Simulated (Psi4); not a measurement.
# C2H4O (SMILES [CH]OC): UCAM-B3LYP/def2-TZVP

Aim: the vertical triplet–singlet gap of C2H4O at UCAM-B3LYP/def2-TZVP, from 2 runs. 

The calculation is run with Psi4 1.11.

1 further run of the same task is left out (set aside as unsound or not needed).

## 1. The system as given

C2H4O has 7 atoms, charge 0, and is taken as a triplet. SMILES: `[CH]OC`. Geometry: relaxed at GFN2-xTB. This is one conformer, not always the lowest.

Bond lengths: C1–O2 1.319 Å, O2–C3 1.432 Å, C1–H4 1.077 Å, C3–H5 1.093 Å, C3–H6 1.088 Å, C3–H7 1.093 Å. Angles: C1–O2–C3 119.4°, O2–C1–H4 123.8°, O2–C3–H5 110.3°, O2–C3–H6 106.5°, O2–C3–H7 110.6°, H5–C3–H6 109.9°, H5–C3–H7 109.3°, H6–C3–H7 110.3°.

## 2. Energy and forces at UCAM-B3LYP/def2-TZVP

c2h4o.xyz

```xyz
7
C2H4O
C     -1.341010    -0.350140    -0.754680
O     -0.747710     0.304570     0.225090
C      0.683020     0.338340     0.281730
H     -1.712090    -1.356890    -0.664360
H      1.084670     0.853830    -0.594560
H      0.943020     0.885920     1.185100
H      1.090110    -0.675620     0.321690
```

job.py

```python
import psi4

psi4.set_memory('1600 MB')
psi4.set_num_threads(1)
psi4.set_output_file('c2h4o.out', False)

with open('c2h4o.xyz') as f:
    atoms = ''.join(f.readlines()[2:])
mol = psi4.geometry('0 3\n' + atoms + 'symmetry c1')

psi4.set_options({
    'basis': 'def2-TZVP',
    'reference': 'uks',
    'puream': True,
    'e_convergence': 1e-09,
    'd_convergence': 1e-08,
    'scf_type': 'pk',
    'dft_radial_points': 99,
    'dft_spherical_points': 590,
    'maxiter': 200,
})

e, wfn = psi4.gradient('cam-b3lyp', return_wfn=True)
psi4.oeprop(wfn, 'MULLIKEN_CHARGES', 'WIBERG_LOWDIN_INDICES', 'LOWDIN_CHARGES')
print('gradient / Eh bohr^-1')
print(e.np.round(6))
print(f'energy = {wfn.energy():.10f} Eh')
```

Command:

```
python job.py
```

c2h4o.out:

```text
[...]
  Running in c1 symmetry.
[...]
  Nuclear repulsion =   70.542080169485430
[...]
  Multiplicity = 3
[...]
  Nalpha       = 13
  Nbeta        = 11
[...]
    Number of basis functions: 117
[...]
   @UKS iter   1:  -153.55804524340999   -5.60203e-01   4.23725e-03 DIIS/ADIIS
[...]
   @UKS iter  13:  -153.67496610111039   -2.78533e-12   3.09373e-09 DIIS
[...]
   @S^2 Observed:                2.004987781E+00
[...]
  @UKS Final Energy:  -153.67496610111039
   => Energetics <=
    Nuclear Repulsion Energy =             70.5420801694854305
    One-Electron Energy =                -347.4948389681118215
    Two-Electron Energy =                 138.4110571095686169
    DFT Exchange-Correlation Energy =     -15.1332644120525917
    Empirical Dispersion Energy =           0.0000000000000000
    VV10 Nonlocal Energy =                  0.0000000000000000
    Total Energy =                       -153.6749661011103854
[...]
 Multipole Moments:
 ------------------------------------------------------------------------------------
     Multipole            Electronic (a.u.)      Nuclear  (a.u.)        Total (a.u.)
 ------------------------------------------------------------------------------------
 L = 1.  Multiply by 2.5417464519 to convert [e a0] to [Debye]
 Dipole X            :         -2.1855143            2.8867255            0.7012112
 Dipole Y            :          0.4368425           -0.6512129           -0.2143705
 Dipole Z            :         -0.1574410            0.3891186            0.2316775
 Magnitude           :                                                    0.7689775
[...]
  -Total Gradient:
     Atom            X                  Y                   Z
    ------   -----------------  -----------------  -----------------
       1       -0.009017391997    -0.011547001756    -0.003627518430
       2        0.003748771570     0.001814734954     0.002233488947
       3       -0.001964534441     0.000373031852     0.003158291966
       4        0.003850273322     0.009072662522    -0.000452742546
       5        0.001496907020     0.000751664499    -0.001518694013
       6        0.000402554794     0.000760063755     0.000680010932
       7        0.001484297659    -0.001227676642    -0.000474616988
[...]
  Mulliken Charges: (a.u.)
   Center  Symbol    Alpha    Beta     Spin     Total
       1     C     3.94402  2.20665  1.73738 -0.15067
       2     O     4.18173  4.02623  0.15550 -0.20795
       3     C     3.09358  3.07123  0.02235 -0.16480
       4     H     0.45697  0.40286  0.05411  0.14018
       5     H     0.44223  0.42758  0.01464  0.13019
       6     H     0.43568  0.43255  0.00313  0.13177
       7     H     0.44580  0.43291  0.01289  0.12129
   Total alpha = 13.00000, Total beta = 11.00000, Total charge = -0.00000
  Lowdin Charges: (a.u.)
[...]
```

Standard output:

```text
gradient / Eh bohr^-1
[[-0.009017 -0.011547 -0.003628]
 [ 0.003749  0.001815  0.002233]
 [-0.001965  0.000373  0.003158]
 [ 0.00385   0.009073 -0.000453]
 [ 0.001497  0.000752 -0.001519]
 [ 0.000403  0.00076   0.00068 ]
 [ 0.001484 -0.001228 -0.000475]]
energy = -153.6749661011 Eh
```

It took 56 s on 1 thread of Intel Xeon Platinum 8488C (Sapphire Rapids), shared host; peak memory 0.88 GiB.

## 3. The singlet

run.py

```python
import numpy as np
from ase.calculators.psi4 import Psi4
from ase import Atoms

atoms = Atoms(['C', 'O', 'C', 'H', 'H', 'H', 'H'], positions=[
    [-1.341010, -0.350140, -0.754680],
    [-0.747710, 0.304570, 0.225090],
    [0.683020, 0.338340, 0.281730],
    [-1.712090, -1.356890, -0.664360],
    [1.084670, 0.853830, -0.594560],
    [0.943020, 0.885920, 1.185100],
    [1.090110, -0.675620, 0.321690],
])
calc = Psi4(atoms=atoms, method='cam-b3lyp', basis='def2-TZVP', memory='1600MB', num_threads=1, charge=0, multiplicity=1, label='psi4-calc', reference='rks')
calc.psi4.set_options({'puream': True, 'e_convergence': 1e-09, 'd_convergence': 1e-08, 'scf_type': 'pk', 'dft_radial_points': 99, 'dft_spherical_points': 590})
atoms.calc = calc

forces = atoms.get_forces()
print(f'energy: {atoms.get_potential_energy():.6f} eV')
print('forces / eV A^-1')
print(np.round(forces, 5))
```

Command:

```
python run.py
```

psi4-calc.dat:

```text
[...]
  Running in c1 symmetry.
[...]
  Nuclear repulsion =   70.542080169485430
[...]
  Multiplicity = 1
[...]
  Nalpha       = 12
  Nbeta        = 12
[...]
    Number of basis functions: 117
[...]
   @RKS iter   1:  -153.53103603238787   -5.33194e-01   4.38073e-03 ADIIS/DIIS
[...]
   @RKS iter  13:  -153.65056218521875   -1.76357e-10   7.79206e-09 DIIS
[...]
    Orbital Energies [Eh]
    ---------------------
    Doubly Occupied:
       1A    -19.249408     2A    -10.327352     3A    -10.323176
       4A     -1.171993     5A     -0.831941     6A     -0.690476
       7A     -0.586029     8A     -0.556153     9A     -0.546784
      10A     -0.453761    11A     -0.422156    12A     -0.241532
[...]
  @RKS Final Energy:  -153.65056218521875
   => Energetics <=
    Nuclear Repulsion Energy =             70.5420801694854305
    One-Electron Energy =                -347.2567529824260646
    Two-Electron Energy =                 138.1789828707642016
    DFT Exchange-Correlation Energy =     -15.1148722430422850
    Empirical Dispersion Energy =           0.0000000000000000
    VV10 Nonlocal Energy =                  0.0000000000000000
    Total Energy =                       -153.6505621852187460
[...]
 Multipole Moments:
 ------------------------------------------------------------------------------------
     Multipole            Electronic (a.u.)      Nuclear  (a.u.)        Total (a.u.)
 ------------------------------------------------------------------------------------
 L = 1.  Multiply by 2.5417464519 to convert [e a0] to [Debye]
 Dipole X            :         -2.0658177            2.8867255            0.8209079
 Dipole Y            :          0.3215794           -0.6512129           -0.3296336
 Dipole Z            :          0.2671042            0.3891186            0.6562228
 Magnitude           :                                                    1.1014429
[...]
  -Total Gradient:
     Atom            X                  Y                   Z
    ------   -----------------  -----------------  -----------------
       1       -0.010671828908    -0.054265303183     0.056753644002
       2        0.003126156445     0.034952893184    -0.018732254172
       3        0.000766858413    -0.004385346131     0.002307590854
       4        0.002197877505     0.023044526078    -0.040439168129
       5        0.002014434937     0.000770332103     0.000764772846
       6        0.001724171870     0.001675711709     0.001315585271
       7        0.000843133957    -0.001795310245    -0.001971843888
[...]
```

The script printed:

```text
energy: -4181.044760 eV
forces / eV A^-1
[[ 0.54877  2.79043 -2.91839]
 [-0.16075 -1.79735  0.96325]
 [-0.03943  0.2255  -0.11866]
 [-0.11302 -1.185    2.07947]
 [-0.10359 -0.03961 -0.03933]
 [-0.08866 -0.08617 -0.06765]
 [-0.04336  0.09232  0.1014 ]]
```

It took 43 s on 1 thread of Intel Xeon Platinum 8488C (Sapphire Rapids), shared host; peak memory 0.89 GiB.

## 4. Summary of results

At UCAM-B3LYP/def2-TZVP:

| quantity | value |
| --- | --- |
| triplet: total energy | -153.67497 Eh |
| triplet: dipole moment | 1.95 D |
| triplet: HOMO energy (highest over α and β) | -7.16 eV |
| triplet: LUMO energy (lowest over α and β) | -0.52 eV |
| triplet: ⟨S²⟩ | 2.005 |
| triplet: largest force on an atom | 0.776 eV/Å |
| singlet: total energy | -153.65056 Eh |
| singlet: dipole moment | 2.80 D |
| singlet: HOMO energy | -6.57 eV |
| singlet: LUMO energy | -1.15 eV |
| singlet: HOMO–LUMO gap | 5.42 eV |
| singlet: largest force on an atom | 4.075 eV/Å |
| vertical energy of the singlet above the triplet | 0.664 eV |

At this shape the singlet lies 0.66 eV (15.3 kcal/mol) above the triplet. The largest force (triplet) is 0.78 eV/Å: the shape isn't a stationary point for this species at this level.
